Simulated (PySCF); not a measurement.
**Structure elucidation problem**

An unknown has the formula C₆H₁₀. Its calculated NMR data are:

$^{1}$H NMR (400 MHz, computed): δ 5.25 (s, 2H), 2.96 (m, 2H), 2.30 (m, 1H), 2.29 (m, 2H), 1.13 (d, 3H).

$^{13}$C{$^{1}$H} NMR (computed): δ 154.2 (C), 115.3 (CH2), 39.1 (CH2, 2C), 25.1 (CH), 24.7 (CH3).

[PySCF 2.14.0 with density-fitted response routines: PBE0/pcSseg-1 with gauge-including orbitals; geometry: GFN2-xTB; gas phase; one conformer; non-relativistic; fast rotation and ring inversion assumed for equivalent nuclei]

Chemical shifts δ = σref − σ; $^{1}$H, $^{13}$C against TMS, all at this level.

Which candidate is it?
A. C=C(C)/C=C\C
B. C1C[C@H]2C[C@@H]1C2
C. C=C1CC(C)C1

Results:

C. 

Rings plus π bonds: 2 (1 ring in the answer). 5 carbon signals for 6 carbons: some carbons are equivalent by symmetry or fast rotation. Carbon types of the structure: 1 × C, 1 × CH, 3 × CH2, 1 × CH3, which accounts for all hydrogens. δC 154.2: fully substituted alkene carbon; as expected for a trigonal carbon in a double bond. δC 115.3: terminal =CH2 carbon; an sp2 carbon of a C=C bond. δC 39.1: allylic sp3 CH2; aliphatic region, no heteroatom directly attached. δH 5.25: hydrogen on a terminal =CH2 carbon; olefinic region. δH 2.96, 2.29: hydrogen on an allylic sp3 CH2; allylic position.

The others: C1C[C@H]2C[C@@H]1C2 would give 3 carbon signals, not 5; C=C(C)/C=C\C would give 6 carbon signals, not 5.

Shifts are as computed. Against solution values, carbons near 30 ppm lie about +3 ppm off and those near 130 ppm about +5 ppm. Of 1211 compounds with measured shifts, 218 miss one by over three times the rms of a fit or turn the order of signals round; such compounds aren't used in these exercises. Multiplicities follow the n + 1 count of equivalent neighbours, as no J values were calculated; m marks all less simple cases, F and P coupling included.

Of two timed runs behind this (PBE0/pcSseg-1 NMR shielding; inputs of 16 atoms), the shorter took 15 s of wall time and the longer 16 s, on one thread (processor not recorded).
